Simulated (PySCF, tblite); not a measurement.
Isomers of C4H5ClO. Level: GFN2-xTB in tblite, geometry and Hessian alike; calculated harmonic values, unscaled, isolated species. This tight-binding method is rough: wavenumbers can miss measured ones by several per cent, in bad cases by 10 to 20. One conformer each.

Electronic energies: PBE0/pcSseg-1 single points on the GFN2-xTB geometries (PySCF, gas phase).

| SMILES | electronic energy, lowest = 0 (kJ/mol) |
| --- | --- |
| CC(=O)/C=C/Cl | 24.2 |
| C=CCC(=O)Cl | 13.6 |
| C=C(C)C(=O)Cl | 0.0 |
| O=C(Cl)C1CC1 | 7.9 |

Q: How do GFN2-xTB zero-point energies change the relative energies?

A: 
| SMILES | ZPE (kJ/mol) | of it from modes above 1550 cm⁻¹ | electronic (kJ/mol) | with ZPE, lowest = 0 (kJ/mol) | lowest mode (cm⁻¹) | rings |
| --- | --- | --- | --- | --- | --- | --- |
| C=C(C)C(=O)Cl | 206.9 | 112.5 | 0.0 | 0.0 | 38 | 0 |
| O=C(Cl)C1CC1 | 211.8 | 103.5 | 7.9 | 12.9 | 84 | 1 |
| C=CCC(=O)Cl | 205.7 | 112.5 | 13.6 | 12.4 | 41 | 0 |
| CC(=O)/C=C/Cl | 205.3 | 111.4 | 24.2 | 22.7 | 87 | 0 |

The zero-point energies span 6.5 kJ/mol, from `CC(=O)/C=C/Cl` to `O=C(Cl)C1CC1`. The lowest isomer stays, but the order above it changes.

Q: And how do the electronic energies of GFN2-xTB itself compare?

A: `C=C(C)C(=O)Cl` 17.9; `O=C(Cl)C1CC1` 0.0; `C=CCC(=O)Cl` 37.5; `CC(=O)/C=C/Cl` 42.2 kJ/mol, lowest = 0. Against the energies above, taken from the same isomer `C=C(C)C(=O)Cl`, the largest difference is 25.8 kJ/mol.

Q: What do entropy and thermal enthalpy add at 298.15 K and 1 bar (rigid rotor, harmonic oscillator, one conformer each)?

A: 
```tsv
SMILES	point group	symmetry number	S (J/(mol K))	H − H(0) (kJ/mol)	ZPE + H − H(0) − TS (kJ/mol)
O=C(Cl)C1CC1	Cs	1	327.8	18.12	132.2
C=CCC(=O)Cl	C1	1	354.5	20.56	120.5
CC(=O)/C=C/Cl	Cs	1	350.8	20.95	121.6
```

Not tabulated: `C=C(C)C(=O)Cl` (point group not settled).

Wall-clock times with 11 atoms in the input, where recorded: PBE0/pcSseg-1 NMR shielding in PySCF (4 runs), 9.2 to 13 s each. They ran on one thread of Arm Neoverse V1 or Arm Neoverse V2 (where recorded). Each time covers all that its run computed. Some hosts were shared with other jobs.
